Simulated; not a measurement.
Input (RPA@PBE/cc-pVQZ):

Input:
```yaml
crystal:
  periodic: [false, false, false]
  atoms:
    - {symbol: O, position_ang: [1.20658869, 0.36799909, 0.00068002]}
    - {symbol: C, position_ang: [0.00698858, 0.45955660, 0.00422978]}
    - {symbol: H, position_ang: [-0.47792835, 1.45963378, 0.01456184]}
    - {symbol: C, position_ang: [-0.93985031, -0.70428260, -0.00438795]}
    - {symbol: H, position_ang: [-0.39648042, -1.64711033, -0.01432287]}
    - {symbol: H, position_ang: [-1.58858758, -0.65218542, 0.87499826]}
    - {symbol: H, position_ang: [-1.59254277, -0.63597468, -0.87972837]}
basis:
  gaussian:
    orbitals: cc-pVQZ
hamiltonian:
  xc: pbe
magnetization: {spin_polarized: false}
correlation: {method: rpa, electrons: outside_noble_gas}
```

Output:

```
Functional definition: PBE
integrals: 0.87 GiB planned
1671 factors; integrals over basis functions are off by at most 1.2e-3 eV
mean field: 1.76 GiB planned
mean field evaluation 1: about -4174.2050 eV, gradient 6.4e1 eV
mean field evaluation 2: about -4174.2021 eV, gradient 6.4e1 eV
mean field evaluation 4: about -4180.3757 eV, gradient 3.6e1 eV
mean field evaluation 8: about -4182.7682 eV, gradient 6.5e-1 eV
mean field evaluation 16: about -4182.7688 eV, gradient 8.1e-5 eV
mean field -4182.76882734 eV, -153.7139192223 hartree, gradient 3.7e-6 eV, S^2 0.000000; 0 other end points of the search recorded, 0 dependent functions left out
3 core orbitals not correlated
reference -4162.03280325 eV, -152.9518843922 hartree; 9, 9 occupied and 273, 273 virtual orbitals, 1671 factors
Total energy: -4188.88265209 eV, -153.9385981375 hartree
```
